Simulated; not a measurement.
Program: an electronic-structure code.

Input file:

```yaml
crystal:
  periodic: [false, false, false]
  atoms:
    - { symbol: Al, position_ang: [0.126186, -0.089191, 0.457269] }
    - { symbol: H, position_ang: [-0.223492, -0.309796, 2.018914] }
    - { symbol: C, position_ang: [2.026964, 0.033492, -0.063559] }
    - { symbol: H, position_ang: [2.571686, -0.887918, 0.217511] }
    - { symbol: H, position_ang: [2.182028, 0.197139, -1.143178] }
    - { symbol: H, position_ang: [2.531263, 0.856915, 0.477065] }
    - { symbol: C, position_ang: [-1.373974, 0.03666, -0.819891] }
    - { symbol: H, position_ang: [-1.935711, -0.91664, -0.853893] }
    - { symbol: H, position_ang: [-2.10359, 0.803894, -0.499082] }
    - { symbol: H, position_ang: [-1.064659, 0.275347, -1.851256] }
basis:
  gaussian: { orbitals: "6-31G*" }
hamiltonian:
  xc: pbe
neb:
  order_check: false
  images: 5
  f_tol: 0.05
  max_iterations: 8
  spring: 20.0
  final_atoms:
    - { symbol: Al, position_ang: [-1.37144394, -1.13126563, 0.78555322] }
    - { symbol: H, position_ang: [1.73910377, 0.23344945, 1.42878564] }
    - { symbol: C, position_ang: [2.15727915, 0.22762167, 0.40975498] }
    - { symbol: H, position_ang: [2.32423017, -0.81208973, 0.08850348] }
    - { symbol: H, position_ang: [1.46145147, 0.72342962, -0.28417855] }
    - { symbol: H, position_ang: [3.1169247, 0.7669705, 0.40963757] }
    - { symbol: C, position_ang: [-1.62796193, -0.1538765, -0.95398555] }
    - { symbol: H, position_ang: [-2.5422685, -0.49572315, -1.48027086] }
    - { symbol: H, position_ang: [-1.73716952, 0.93994183, -0.80610848] }
  initial_path: idpp
```

Command:

```bash
$ dft run input.yaml --threads 1 --pin off --max-ram 2048MiB --backend cpu --events-out ev --progress --plain --runs-dir out
```

Does this input run?

The input was rejected before any iteration.

```
Error: invalid value for `neb.final_atoms`: lists 9 atoms but crystal.atoms has 10 — the final endpoint must contain the same atoms in the same order
```

The PBE/6-31G* path search behind this (10 atoms in its input) lasted 0.03 s of wall time on one thread of Intel Xeon Platinum 8259CL (Skylake/Cascade Lake). The host was shared, so the time is rough. The program was a development build.
